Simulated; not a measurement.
Born–Oppenheimer molecular dynamics of H$_{4}$OSi (6 atoms, charge 0, multiplicity 1). It starts at the highest image of a converged band. Of that band: Beside the main top the profile has a ripple of under 15 meV (maxima at images 1, 5), which may be a very shallow well or noise. Neighbouring images differ by up to 2.2 eV, so the band resolves the path poorly. A vibrational analysis at the climbing image gives one clearly imaginary mode, 2115i cm⁻¹: a first-order saddle point.

These are results of an electronic-structure code, RHF/def2-TZVP, not measurements.

- ensemble: NVE (velocity Verlet)
- time step: 0.5 fs
- steps asked: 200
- starting velocities drawn for: 100 K
- seed: 3664

First frame:

```xyz
6
Properties=species:S:1:pos:R:3
Si 0.158 0.045 -0.318
O 0.701 0.155 1.434
H 0.512 -0.551 2.037
H 1.534 -0.046 0.536
H -0.710 1.226 -0.532
H -0.775 -1.110 -0.340
```

What does the run give?

All steps were run.

```
steps done                                               : 200
time covered                                             : 100 fs
mean temperature over the second half                    : 1784 K
spread of the potential energy over the second half      : 12.7 meV per atom
mean potential energy of the second half above the start : -145.3 meV per atom
```

The conserved energy stayed within 0.85 meV per atom of its start (net change -0.38 meV per atom), so the integration is sound. The system heated up, since it started high on the potential surface and ran downhill. A run of 0.1 ps of so small a system gives no equilibrium averages. The orbitals stay closed-shell, which can raise the energy where a bond breaks towards radicals; this wasn't checked here.

What happens to the structure?

The step under study would form O2–H4 and break Si1–O2, Si1–H4. These pairs go: O2–H4 1.24 → 0.96 Å, Si1–O2 1.84 → 4.33 Å, Si1–H4 1.62 → 3.97 Å. In the last frame they stand as after the step (other bonds may differ from the relaxed reactants and products). It ends as H2O + H2Si. Pairs count as bonded within 1.25 times the sum of covalent radii (0.12 Å more for H–H). This is one draw of velocities; another would differ in detail.

How do temperature and energy run in time?


| time (fs) | T (K) | potential energy less start (eV) | conserved less start (meV/atom) |
| --- | --- | --- | --- |
| 0.0 | 100 | 0.000 | 0.00 |
| 8.0 | 386 | -0.147 | 0.16 |
| 16.0 | 1902 | -0.930 | 0.17 |
| 24.0 | 2288 | -1.131 | 0.11 |
| 32.0 | 1735 | -0.845 | 0.06 |
| 40.0 | 1995 | -0.981 | -0.21 |
| 48.0 | 1866 | -0.915 | -0.30 |
| 56.0 | 1775 | -0.869 | -0.41 |
| 64.0 | 2063 | -1.018 | -0.51 |
| 72.0 | 1768 | -0.865 | -0.47 |
| 80.0 | 2067 | -1.020 | -0.57 |
| 88.0 | 1799 | -0.881 | -0.45 |
| 96.0 | 2019 | -0.996 | -0.55 |

Run time: 61 s on 2 threads of Arm Neoverse V1, with other jobs on the host, peak memory 0.13 GiB.
